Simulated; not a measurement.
A CCSD(T) single point on `CCCC(C)O`.

```yaml
crystal:
  periodic: [false, false, false]
  atoms:
    - {symbol: C, position_ang: [-1.011722, 2.323188, 0.036006]}
    - {symbol: C, position_ang: [-0.662141, 0.914688, 0.485193]}
    - {symbol: C, position_ang: [0.408796, 0.274114, -0.382909]}
    - {symbol: C, position_ang: [0.886234, -1.088222, 0.097570]}
    - {symbol: C, position_ang: [-0.190004, -2.148626, 0.061552]}
    - {symbol: O, position_ang: [1.943948, -1.567691, -0.718780]}
    - {symbol: H, position_ang: [-1.786296, 2.764950, 0.666938]}
    - {symbol: H, position_ang: [-0.136841, 2.978380, 0.075096]}
    - {symbol: H, position_ang: [-1.379293, 2.327334, -0.993969]}
    - {symbol: H, position_ang: [-0.320216, 0.935106, 1.526895]}
    - {symbol: H, position_ang: [-1.565071, 0.296230, 0.473429]}
    - {symbol: H, position_ang: [0.050201, 0.172499, -1.414142]}
    - {symbol: H, position_ang: [1.276557, 0.947523, -0.422025]}
    - {symbol: H, position_ang: [1.242592, -0.983659, 1.135630]}
    - {symbol: H, position_ang: [0.227639, -3.113647, 0.353190]}
    - {symbol: H, position_ang: [-0.593873, -2.241970, -0.950063]}
    - {symbol: H, position_ang: [-1.006092, -1.907304, 0.744421]}
    - {symbol: H, position_ang: [2.615581, -0.882894, -0.774021]}
basis:
  gaussian: {orbitals: def2-SVP}
correlation: {method: ccsd_t}
```

```sh
$ dft run in.yaml --threads 2 --pin off --events-out ev --progress --plain --max-ram 31744MiB --backend cuda --devices 0, --max-vram 18GiB
```

Log, shortened:

```
Functional definition: HF
1478 factors; integrals over basis functions are off by at most 1.5e-3 eV
mean field evaluation 1: about -7369.7827 eV, gradient 4.0e1 eV
mean field evaluation 2: about -7369.7896 eV, gradient 4.0e1 eV
mean field evaluation 4: about -7373.9927 eV, gradient 4.4e0 eV
mean field evaluation 8: about -7374.0476 eV, gradient 1.5e-4 eV
mean field -7374.04756043 eV, -270.9912495368 hartree, gradient 1.5e-6 eV, S^2 0.000000; 0 other end points of the search recorded, 0 dependent functions left out
6 core orbitals not correlated: weight in the atoms' cores, before any rotation towards them, 1.000 or more for the frozen orbitals, at most 0.000 for the correlated occupied ones
reference -7374.04756043 eV, -270.9912495368 hartree; 19, 19 occupied and 119, 119 virtual orbitals, 1478 factors
second order -24.79595502 eV of doubles, -0.00000000 eV of singles
cycle   1  -26.08511282 eV  change    -1.3e0 eV  update   9.4e-2
cycle   2  -26.71325780 eV  change   -6.3e-1 eV  update   2.7e-2
cycle   3  -26.81832285 eV  change   -1.1e-1 eV  update   1.1e-2
cycle   4  -26.82034031 eV  change   -2.0e-3 eV  update   2.5e-3
cycle   5  -26.82152378 eV  change   -1.2e-3 eV  update   8.4e-4
cycle   6  -26.82183805 eV  change   -3.1e-4 eV  update   2.3e-4
cycle   7  -26.82177797 eV  change    6.0e-5 eV  update   8.4e-5
cycle   8  -26.82176876 eV  change    9.2e-6 eV  update   2.9e-5
perturbative correction -0.74780078 eV, -0.0274811717 hartree
Total energy: -7401.61712997 eV, -272.0044125301 hartree
```

It took 2.9 s on 2 threads of an AMD EPYC 7R13 on a shared host and a share of an NVIDIA H100 80 GB, with 0.8 GiB of host memory at the peak.

Correlation energy per correlated electron: -0.726 eV. T1 diagnostic: 0.0076.
